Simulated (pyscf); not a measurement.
F–SiH₃ + :N–F [triplet] + SiH₃• -> F–N•–F + H₃Si–SiH₃, a fluorine transfer from Si to N with Si–Si bond formation, from three separate reactants (doublet surface; F–Si broken, F–N, Si–Si formed). PySCF, gas phase, ωB97X-D3(BJ)/def2-SVP geometries. Energies in kcal/mol from the separated reactants.

Small-basis levels: PySCF, no dispersion term, spherical d functions. AM1 to PM7: differences of heats of formation from MOPAC, which are fitted to 298 K values and so differ in kind from electronic energies by zero-point and thermal terms. GFN2-xTB: tblite. Open shells are spin-unrestricted. 

| level | barrier | reaction energy |
|---|---|---|
| HF/STO-3G | 16.3 | -28.3 |
| HF/3-21G | 68.2 | +46.7 |
| M06-2X/6-31G* | 45.0 | +5.1 |
| GFN2-xTB | ___ | +4.0 |
| AM1 | 110.5 | +29.0 |
| PM3 | ___ | +10.0 |
| PM7 | 74.2 | +34.9 |
| ωB97M-D3(BJ)/def2-TZVP | ___ | +4.0 |

Problem. Some entries are withheld; supply them.

Solution. 
- GFN2-xTB, barrier: 23.9
- PM3, barrier: 63.7
- ωB97M-D3(BJ)/def2-TZVP, barrier: 44.5

Against the last row the barrier runs from -28.2 (HF/STO-3G) to +66.0 kcal/mol (AM1). ωB97M-D3(BJ)/def2-TZVP has limits of its own. At the saddle there is also a short F–Si contact that neither side keeps. This is the saddle that the search found; another between the same sides may lie lower. An unrestricted DFT solution here is markedly spin-contaminated.
